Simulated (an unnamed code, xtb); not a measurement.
# Isomers of C5H8 in order of energy

16 gas-phase structures of C5H8, found in a search over its isomers (lower ones may exist). Each was relaxed with GFN2-xTB:

A. `CC1=CCC1`, a singlet
B. `C#CC(C)C`, a singlet
C. `C=C/C=C/C`, a singlet
D. `C=C1CCC1`, a singlet
E. `C1=CCCC1`, a singlet
F. `C1C[C@H]2C[C@@H]12`, a singlet
G. `CC=C1CC1`, a singlet
H. `C1C2CC1C2`, a singlet
I. `C=C=C(C)C`, a singlet
J. `C=C/C=C\C`, a singlet
K. `CC#CCC`, a singlet
L. `C1CC12CC2`, a singlet
M. `C=CC1CC1`, a singlet
N. `C[C@@H]1C=CC1`, a singlet
O. `C=C1C[C@@H]1C`, a singlet
P. `C=CC(=C)C`, a singlet

Question: Estimate their order in r2SCAN-D4/def2-SVP energy at these geometries, lowest first.

Answer: Calculated order at r2SCAN-D4/def2-SVP: E (0.0), C (12.5), P (13.0), J (13.7), M (21.4), D (21.7), A (21.7), N (24.2), I (24.2), K (26.2), F (26.2), G (28.5), O (29.5), L (30.6), B (32.2), H (39.1) kcal/mol. Less than 1 kcal/mol parts C and P; P and J; M and D; D and A; N and I; K and F; G and O, so the order within those pairs means little.

Energies above the lowest of each column, in kcal/mol; the last columns are at PBE0-D3(BJ)/def2-SVP geometries and were run for some of them only (a dash: not run or not comparable):

```tsv
structure	GFN2-xTB	HF/STO-3G	r2SCAN-D4/def2-SVP	PBE0-D3(BJ)/def2-SVP	CCSD(T)/def2-SVP + ΔMP2/def2-TZVPP
E	0.0	0.0	0.0	0.0	0.0
C	22.9	42.4	12.5	15.7	11.7
P	24.0	44.0	13.0	16.4	11.0
J	24.6	44.1	13.7	16.8	–
M	22.8	42.2	21.4	–	–
D	15.1	24.7	21.7	–	–
A	19.1	28.5	21.7	–	–
N	22.1	31.7	24.2	–	–
I	29.9	51.0	24.2	–	–
K	24.7	35.1	26.2	–	–
F	16.2	26.3	26.2	–	–
G	26.5	47.4	28.5	–	–
O	28.3	48.9	29.5	–	–
L	23.3	42.1	30.6	–	–
B	30.3	42.1	32.2	–	–
H	28.3	36.0	39.1	–	–
```

Every level run on E puts it lowest or level with the lowest. CCSD(T)/def2-SVP + ΔMP2/def2-TZVPP orders those it was run on as E (0.0), P (11.0), C (11.7) kcal/mol. Less than 1 kcal/mol parts P and C, so the order within that pair means little. Flexible structures stand in one conformer each, not always the lowest. Frequencies (PBE0-D3(BJ)/def2-SVP) were run for C, E, P alone. ΔMP2 is the change of the MP2 energy from the smaller to the larger basis.

Over these structures GFN2-xTB departs from r2SCAN-D4/def2-SVP by 5.2 kcal/mol on average once a common shift is removed. The r2SCAN-D4/def2-SVP energy: about 1.5 s on a shared host (unnamed code).

Hardware used for the timed runs behind this: 2 threads of Arm Neoverse V2. The machines were shared with other jobs. The unnamed code was a development build.
